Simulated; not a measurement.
SiMo3 (A15 (Cr3Si type), space group No. 223), PBEsol in a plane-wave PAW code, all energies at zero smearing, with the estimated change up to a 700 eV cutoff added, with one set of potentials and settings (totals compare only within such a set). Cell of 8 atoms (6 Mo, 2 Si): -30630.798 eV.

```json
[
 {"element": "Mo", "reference phase": "Im-3m, 1 atoms in the cell", "E (eV/atom)": "-4897.4695"},
 {"element": "Si", "reference phase": "Fd-3m, 2 atoms in the cell", "E (eV/atom)": "-621.4920"}
]
```

Formation energy per atom, worked out: (-30630.798 − 6×(-4897.4695) − 2×(-621.4920))/8 = -0.375 eV/atom (-36 kJ per mol of atoms), at 0 K, without zero-point energy or fitted corrections.

Measured, for comparison: ΔH_f (eV/atom) -0.32 [room temperature; 298 K; as given in CRC Handbook of Chemistry and Physics, Standard Thermodynamic Properties of Chemical Substances] against -0.37. The calculation is for a static lattice.

Space group Pm-3n (A15 (Cr3Si type)). The cell was relaxed with PBEsol under the symmetry of its start; of distortions, only those at the zone centre were tested. The run is not spin-polarised. The references are the lowest solids computed at this level, not always the standard phases.

Potentials: the later of the program's two PAW sets.
